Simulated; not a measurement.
# CH6Si: rigid scan of one bond length in Python

A script is to give a rigid scan of one bond length; the system is CH6Si.

Program: the Python package of the program. Level of theory: B3LYP/6-31G*. These are calculated values, not measurements.

## (1) Starting point

Bond lengths: C1–Si2 1.813 Å, C1–H3 1.175 Å, C1–H4 1.087 Å, C1–H5 1.126 Å, Si2–H6 1.494 Å, Si2–H7 1.516 Å, Si2–H8 1.455 Å. Angles: C1–Si2–H6 111.9°, C1–Si2–H7 109.0°, C1–Si2–H8 110.0°, H6–Si2–H7 108.2°, H6–Si2–H8 110.2°, H7–Si2–H8 107.3°, Si2–C1–H3 111.0°, Si2–C1–H4 114.6°, Si2–C1–H5 112.4°, H3–C1–H4 110.6°, H3–C1–H5 102.0°, H4–C1–H5 105.4°.

The script holds or builds the structure itself.

## (2) Script

Contents of ch6si.py:

```python
# -*- coding: utf-8 -*-
"""Potential curve of CH6Si along one bond."""

import logging
import sys

import dft as az
import numpy as np

logging.basicConfig(stream=sys.stdout, format="[%(levelname)s] %(message)s")
log = logging.getLogger("ch6si")
log.setLevel(logging.INFO)

geometry_ang = [
    ("C", [-0.1401, 0.1892, -0.9112]),
    ("Si", [0.1526, -0.2268, 0.8291]),
    ("H", [-1.2832, 0.1198, -1.1746]),
    ("H", [0.452, -0.3854, -1.6191]),
    ("H", [0.0869, 1.2679, -1.1388]),
    ("H", [-0.6212, 0.6576, 1.7513]),
    ("H", [1.6277, -0.0579, 1.136]),
    ("H", [-0.1827, -1.6214, 1.0714]),
]
molecule = az.Crystal.molecule()
for symbol, xyz in geometry_ang:
    molecule = molecule.atom(symbol, xyz)

symbols = [site.symbol for site in molecule.cartesian_sites]
start = np.array([site.position_ang for site in molecule.cartesian_sites])
axis = (start[4] - start[0]) / np.linalg.norm(start[4] - start[0])
moving = [4]
lengths, energies = [0.991, 1.036, 1.081, 1.126, 1.171, 1.216, 1.261, 1.328], []
for length in lengths:
    xyz = start.copy()
    xyz[moving] += (length - np.linalg.norm(start[4] - start[0])) * axis
    point = az.Crystal.molecule()
    for symbol, place in zip(symbols, xyz):
        point = point.atom(symbol, place.tolist())
    calc = point.calculation()
    calc = calc.basis(gaussian="6-31G*").functional("B3LYP")
    data = calc.run().report
    energies.append(data["free_energy_ev"])
    log.info(f"r = {length:6.3f} A  E = {energies[-1]:.5f} eV  <S^2> = {abs(data['mean_field']['state']['spin_squared']):.3f}")

# quartic fit about the minimum
fit = np.polynomial.Polynomial.fit(lengths, np.array(energies) - min(energies), 4).convert()
roots = [r.real for r in fit.deriv().roots() if abs(r.imag) < 1e-9 and fit.deriv(2)(r.real) > 0]
r_e = min(roots, key=lambda r: abs(r - lengths[int(np.argmin(energies))]))
log.info(f"minimum of the fit at {r_e:.4f} A, force constant {fit.deriv(2)(r_e):.2f} eV/A^2")
```

## (3) Launch

Run with:

```console
$ python ch6si.py
```

Standard output:

```text
[INFO] r =  0.991 A  E = -9012.27910 eV  <S^2> = 0.000
[INFO] r =  1.036 A  E = -9012.44105 eV  <S^2> = 0.000
[INFO] r =  1.081 A  E = -9012.50824 eV  <S^2> = 0.000
[INFO] r =  1.126 A  E = -9012.50224 eV  <S^2> = 0.000
[INFO] r =  1.171 A  E = -9012.44002 eV  <S^2> = 0.000
[INFO] r =  1.216 A  E = -9012.33497 eV  <S^2> = 0.000
[INFO] r =  1.261 A  E = -9012.19769 eV  <S^2> = 0.000
[INFO] r =  1.328 A  E = -9011.95108 eV  <S^2> = 0.000
[INFO] minimum of the fit at 1.0989 A, force constant 32.70 eV/A^2
```

Wall time 3.3 s (1 thread of AMD EPYC 9R45 (Zen 5), shared host); peak memory 0.17 GiB.

## (4) The engine's runs

The 8 runs, in the order started:

```
run  distance (Å)  energy from run 3 (eV)  SCF cycles  CPU time (s)
  1          0.99                  0.2291          14          0.38
  2          1.04                  0.0672          14          0.36
  3          1.08                  0.0000          14          0.36
  4          1.13                  0.0060          13          0.37
  5          1.17                  0.0682          13          0.36
  6          1.22                  0.1733          14          0.37
  7          1.26                  0.3106          14          0.38
  8          1.33                  0.5572          14          0.36
```

## (5) What came out

| quantity | value |
| --- | --- |
| bond length at the fit's minimum | 1.0989 Å |
| runs compared | 8 |
| range of energy | 0.557 eV |
| lowest point, distance (Å) | 1.08 |

The curve has its lowest point inside the range, at 1.08. The ends stand 0.229 and 0.557 eV above it. The distance scanned is the script's pair 0, 4. Notes:
- The rest of the molecule is held rigid at a force-field or estimated start geometry, and the basis set is modest; single-reference methods fail as a bond breaks.
- b3lyp holds the VWN-RPA fit, as in Gaussian; the form of ORCA and Turbomole is b3lyp5.
- The orbitals are restricted, so S² is zero by construction.
